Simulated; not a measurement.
The input, for the program:

```yaml
crystal:
  periodic: [false, false, false]
  atoms:
    - {symbol: Al, position_ang: [0.000000, 0.000000, 0.077012]}
    - {symbol: N, position_ang: [0.000000, 0.000000, -2.547868]}
    - {symbol: H, position_ang: [0.000000, 0.000000, 2.470856]}
basis:
  gaussian: {orbitals: cc-pVDZ}
magnetization: {spin_polarized: false, initial_magnetization: 1}
correlation: {method: sc_nevpt2, electrons: outside_noble_gas, active_space: {window: {electrons: 1, orbitals: 9}}}
```

```sh
$ dft run in.yaml --threads 1 --pin off --events-out ev --progress --plain --max-ram 2393MiB
```

The program prints:

```
360 factors; integrals over basis functions are off by at most 1.2e-3 eV
mean field evaluation 1: about -8066.3083 eV, gradient 3.3e1 eV
mean field evaluation 2: about -8066.3139 eV, gradient 3.3e1 eV
mean field evaluation 4: about -8070.0914 eV, gradient 1.5e1 eV
mean field evaluation 8: about -8071.5207 eV, gradient 1.3e0 eV
mean field evaluation 16: about -8071.9673 eV, gradient 3.8e-2 eV
mean field evaluation 32: about -8072.7517 eV, gradient 2.0e-1 eV
mean field evaluation 64: about -8069.1132 eV, gradient 2.6e1 eV
mean field evaluation 96: about -8065.6891 eV, gradient 3.2e0 eV
mean field evaluation 128: about -8072.7550 eV, gradient 2.6e-1 eV
mean field evaluation 160: about -8072.0933 eV, gradient 1.0e0 eV
mean field evaluation 192: about -8068.0710 eV, gradient 8.8e0 eV
mean field evaluation 224: about -8066.3091 eV, gradient 3.3e1 eV
mean field -8072.75699189 eV, -296.6683475408 hartree, gradient 3.5e-6 eV, S^2 0.750000; 15 other end points of the search recorded, 0 dependent functions left out
reference -8072.75699189 eV, -296.6683475408 hartree; 11, 10 occupied and 26, 27 virtual orbitals, 360 factors
state -8072.75699189 eV, -296.6683475408 hartree
state -8072.75699189 eV, -296.6683475408 hartree; corrected -8076.80489310 eV, -296.8171051663 hartree
state -8071.71286714 eV, -296.6299766639 hartree
state -8071.71286714 eV, -296.6299766639 hartree; corrected -8076.03170013 eV, -296.7886908488 hartree
state -8072.75699189 eV, -296.6683475408 hartree; corrected -8076.80489310 eV, -296.8171051663 hartree
WARN: 8 active orbitals are nearly empty or full. The corrections depend on them more than the energy does, and are more stable in an active space without them
Total energy: -8076.80489310 eV, -296.8171051663 hartree
```

Natural occupations: 1.0000 0.0000 0.0000 0.0000 0.0000 0.0000 0.0000 0.0000 0.0000.

Ran on 1 thread of Arm Neoverse V1, shared host: 5.5 s wall, 0.14 GiB peak host memory.
